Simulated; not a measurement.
We consider zinc-blende HgSe, described by rVV10 (plane waves, PAW).

Input:

Input:
```yaml
crystal:
  lattice:
    - [0.0, 3.1820519945, 3.1820519945]
    - [3.1820519945, 0.0, 3.1820519945]
    - [3.1820519945, 3.1820519945, 0.0]
  atoms:
    - { symbol: Hg, position: [0.0, 0.0, 0.0] }
    - { symbol: Se, position: [0.25, 0.25, 0.25] }
basis:
  ecutwfc: 520
  ecutrho_ratio: 4
  xc_grid: 2
kpoints:
  mp_grid: { grid: [10, 10, 10] }
hamiltonian:
  xc: { exchange: rpw86, correlation: pbe }
  dispersion: rvv10
  pseudopotentials: { kind: paw }
scf:
  occupations: { method: fermi_dirac, width: 0.01 }
  convergence: { dr2_threshold: 0.0000000002 }
output:
  forces: true
  stress: true
  eigenvalues: true
```

Excerpt of the program's output:

```
Crystal: 2 atoms, lattice volume = 64.439 Å³
Basis set: ecut = 520 eV, 1807 PW (Γ), exchange–correlation on 72×72×72 points (8 copies of the dense FFT grid, shifted against one another)
Bands: 22, of which v1, the nominal top of the filled ones, is band 18 counted from 1 (17 counted from 0)
Symmetry: 24 space group operations
Space group: F-43m (ITA 216), of the structure as read, at distance tolerance 4.0e-5 Å
k-points: 47 of 1000 (time reversal used)
Functional: x = rpw86, c = pbe(β = 0.06672455060314922) + rvv10(b = 6.3, C = 0.0093)
SCF iter   1: F=—  HF=-19386.334077 eV  |F-HF|=—  |Δ(HF+E_count)|=         —  Δρ=7.97e-3  dr2=4.73e-2
SCF iter   2: F=—  HF=-19386.318313 eV  |F-HF|=—  |Δ(HF+E_count)|=   1.58e-2  Δρ=2.34e-3  dr2=2.80e-3
  ...
SCF iter   7: F=—  HF=-19386.317887 eV  |F-HF|=—  |Δ(HF+E_count)|=   4.10e-8  Δρ=2.18e-6  dr2=9.74e-10
SCF iter   8: F=-19386.317887 eV  HF=-19386.317887 eV  |F-HF|=1.46e-11  |Δ(HF+E_count)|=   1.32e-9  Δρ=2.20e-7  dr2=1.90e-11
SCF 1 converged in 8 iterations: F = -19386.317887 eV  dr2 = 1.90e-11
SCF converged after 8 iterations
Free energy (F): -19386.317887 eV
Internal energy: -19386.317848 eV  (E = F + TS)
E sigma→0 (E₀):  -19386.317867 eV
Fermi energy:    6.783835 eV
--- Stress (GPa, compression-positive) ---
       -1.575294       0.000000      -0.000000
       -0.000000      -1.575294       0.000000
       -0.000000       0.000000      -1.575294
  P = ⅓ Tr σ = -1.5753 GPa (-15.753 kbar)
```

The cell is one volume of an energy–volume scan, off the minimum.

The PAW data were made under PBE.

The negative pressure shows that this cell is stretched past the level's own minimum, so its size is no prediction of the lattice constant.

It cost very roughly 13 core-seconds of CPU time.

The program is a quantum-chemistry and plane-wave code.
